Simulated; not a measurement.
# Smallest direct gap on the k points sampled of rock-salt LiI at several levels of theory

No measured gap is used here.

**Question.** Put these levels in order of the smallest direct gap on the k points sampled that they give for rock-salt LiI, smallest first: B3LYP (VWN-RPA form), HSE06+SOC, r²SCAN+SOC.

**Answer.** r²SCAN+SOC (4.81 eV), HSE06+SOC (4.91 eV), B3LYP (VWN-RPA form) (5.80 eV)

Computed values are for a static lattice. Spin–orbit coupling is included only where a level's name says +SOC; with heavier elements it mostly lowers gaps and can invert bands.  Values are at the measured cell. Cutoffs and k meshes differ between the levels. The program's density-functional and Hartree–Fock values are scalar-relativistic unless marked +SOC, with PAW data made under PBE.
